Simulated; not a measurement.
For 1T (CdI2-type) TaSe2, PBE (PAW) gives:

- lattice constant a: 3.498 Å
- c axis length: 6.965 Å
- formation enthalpy: -0.799 eV/atom

### Question
What does PBE0 (plane waves, PAW) give for the same quantities?

### Answer

- lattice constant a: 3.479 Å (drops by 0.5 %)
- lattice parameter c: 6.824 Å (drops by 2.0 %)
- formation enthalpy: -0.893 eV/atom (moves by -0.094 eV/atom)

Changes are worked out from the printed values.

Unless a cell is named, each level is at its own relaxed cell (PBE 24.60, PBE0 23.84 Å³/atom).

Levels without +SOC leave out spin–orbit coupling, which shifts energies and cells of such heavy elements.

Caveats: an element that serves as reference relaxed to a cell well above its measured volume (selenium, under PBE and still more under PBE0); the cell comes from a level without a dispersion term, which matters for the spacing of layers, chains or molecules (PBE, PBE0); the relaxation could not lower the start's symmetry, so the cell can be a saddle point above a distorted one (PBE, PBE0). The program's density-functional and Hartree–Fock values are scalar-relativistic unless marked +SOC, with PAW data made under PBE.
